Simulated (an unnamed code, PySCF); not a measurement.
System: AlH$_{3}$ (charge 0, singlet). SMILES: [AlH3]
Geometry: optimised at B3LYP-D3(BJ)/def2-TZVP (unnamed code).

Quantity: vertical triplet-singlet gap (E(triplet) - E(singlet); each state is the SCF solution reached for its spin; the molecule has degenerate orbitals, so one determinant may break the symmetry; for the triplet the Hartree-Fock reference is unstable and T1 is 0.031), in kJ/mol. Valence correlation only, unless marked. UHF or UKS for open shells. Spin-orbit coupling is left out. No relativistic terms. 

```json
[
 {"level": "RI-HF/def2-TZVPPD", "program": "unnamed code", "vertical triplet-singlet gap (kJ/mol)": "487.0"},
 {"level": "RI-HF/aug-cc-pV(Q+d)Z", "program": "unnamed code", "vertical triplet-singlet gap (kJ/mol)": "485.8"},
 {"level": "RI-HF/def2-QZVPPD", "program": "unnamed code", "vertical triplet-singlet gap (kJ/mol)": "485.9"},
 {"level": "r2SCAN/def2-TZVPD", "program": "unnamed code", "vertical triplet-singlet gap (kJ/mol)": "448.5"},
 {"level": "M06-2X/def2-TZVPD", "program": "PySCF", "vertical triplet-singlet gap (kJ/mol)": "489.9"},
 {"level": "CAM-B3LYP/def2-TZVPD", "program": "unnamed code", "vertical triplet-singlet gap (kJ/mol)": "497.9"},
 {"level": "B2PLYP/def2-TZVPD", "program": "unnamed code", "vertical triplet-singlet gap (kJ/mol)": "497.2"},
 {"level": "CCSD/def2-SVPD", "program": "unnamed code", "vertical triplet-singlet gap (kJ/mol)": "504.3"},
 {"level": "CCSD/def2-QZVPPD", "program": "unnamed code", "vertical triplet-singlet gap (kJ/mol)": "508.0"},
 {"level": "CCSD(T)/aug-cc-pV(D+d)Z", "program": "unnamed code", "vertical triplet-singlet gap (kJ/mol)": "495.8"},
 {"level": "CCSD(T)/def2-SVPD", "program": "unnamed code", "vertical triplet-singlet gap (kJ/mol)": "499.4"},
 {"level": "CCSD(T)/aug-cc-pV(T+d)Z", "program": "unnamed code", "vertical triplet-singlet gap (kJ/mol)": "500.0"},
 {"level": "CCSD(T)/def2-TZVPPD", "program": "unnamed code", "vertical triplet-singlet gap (kJ/mol)": "501.1"},
 {"level": "CCSD(T)/def2-QZVPPD", "program": "unnamed code", "vertical triplet-singlet gap (kJ/mol)": "501.1"}
]
```
